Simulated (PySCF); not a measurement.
Compound: C5H9S (charge -1).
Z-matrix (Å and degrees, GFN2-xTB geometry), rows numbered from 1:
```
C 
C   1  1.3308
C   2  1.5012  1  121.26
C   2  1.4927  1  122.20  3  -176.06
C   4  1.5282  2  113.68  1  -130.03
S   4  1.8230  2  105.89  1   107.70
H   1  1.0814  2  122.13  3     2.65
H   1  1.0789  2  121.76  3   179.73
H   3  1.0898  2  111.16  1   -15.50
H   3  1.0886  2  108.62  1  -135.75
H   3  1.0929  2  110.58  1   105.09
H   4  1.1006  2  109.40  1    -8.13
H   5  1.0896  4  109.40  2   178.27
H   5  1.0954  4  111.00  2    57.97
H   5  1.0883  4  110.27  2   -63.20
```

The geometry is computed with GFN2-xTB (gas phase).

Take the most abundant isotopes and a rigid rotor. The values belong to one conformer with, in the numbering `[CH2:1]=[C:2]([CH3:3])[C@H:4]([CH3:5])[S-:6]`, C1–C2–C4–C5 -130°.

Question: Give the principal moments of inertia and the rotational constants in MHz.

Answer: Ia = 139.75, Ib = 233.08, Ic = 262.57 u·Å²; 505379 MHz·u·Å²/I gives A = 3616, B = 2168, C = 1925 MHz.

Question: What kind of rotor is it?

Answer: An asymmetric top. Ray's parameter κ = (2B − A − C)/(A − C) = -0.712; −1 is the prolate and +1 the oblate limit.

Question: What does the inertial defect say?

Answer: Not planar: Δ = Ic − Ia − Ib = -110.26 u·Å². For a rigid frame Δ = −2 Σ m c², so Σ m c² = 55.13 u·Å² lies off the ab plane: 17.72 from hydrogen and 37.41 from heavier atoms. The atom farthest from that plane is 1.96 Å away.

Question: Give the coordinates in the principal-axis frame, origin at the centre of mass.

Answer: The sense of each axis is arbitrary; atoms in the order of the calculation.
```
atom  mass (u)   a (Å)   b (Å)   c (Å)
  C1    12.000  -1.947  -0.623   0.907
  C2    12.000  -1.059  -0.054   0.096
  C3    12.000  -1.324   0.086  -1.375
  C4    12.000   0.281   0.398   0.575
  C5    12.000   0.626   1.831   0.172
  S6    31.972   1.483  -0.786  -0.115
  H7     1.008  -2.873  -1.044   0.541
  H8     1.008  -1.762  -0.732   1.965
  H9     1.008  -2.149  -0.554  -1.688
 H10     1.008  -0.425  -0.196  -1.919
 H11     1.008  -1.574   1.121  -1.623
 H12     1.008   0.323   0.317   1.672
 H13     1.008   1.599   2.098   0.581
 H14     1.008  -0.124   2.535   0.547
 H15     1.008   0.684   1.913  -0.912
```

Question: List the rotational levels J(Ka,Kc) to J = 4 (MHz).

Answer: Above 0(0,0):
J = 1: 1(0,1) 4093, 1(1,1) 5541, 1(1,0) 5785
J = 2: 2(0,2) 12251, 2(1,2) 13484, 2(1,1) 14214, 2(2,1) 18558, 2(2,0) 18586
J = 3: 3(0,3) 24420, 3(1,3) 25381, 3(1,2) 26840, 3(2,2) 30837, 3(2,1) 30976, 3(3,1) 38703, 3(3,0) 38705
J = 4: 4(0,4) 40530, 4(1,4) 41215, 4(1,3) 43636, 4(2,3) 47187, 4(2,2) 47588, 4(3,2) 55126, 4(3,1) 55140, 4(4,1) 66068, 4(4,0) 66068
The levels of one J sum to (2J + 1)J(J + 1)(A + B + C)/3.

Question: Estimate the classical rotational partition function at 200 K, 298.15 K and 500 K.

Answer: Point group C1, symmetry number σ = 1; q = (√π/σ)·√((kT/h)³/(ABC)), k/h = 20836.6 MHz/K: 123000 at 200 K, 223000 at 298.15 K, 485000 at 500 K.

GFN2-xTB frequencies: not computed here. These are rigid-rotor constants of the computed structure; measured ground-state constants (B0) also hold zero-point vibration.

Run time: the PBE0/pcSseg-1 NMR shielding run behind this (15 atoms in its input) took 27 s on one thread (processor not recorded).
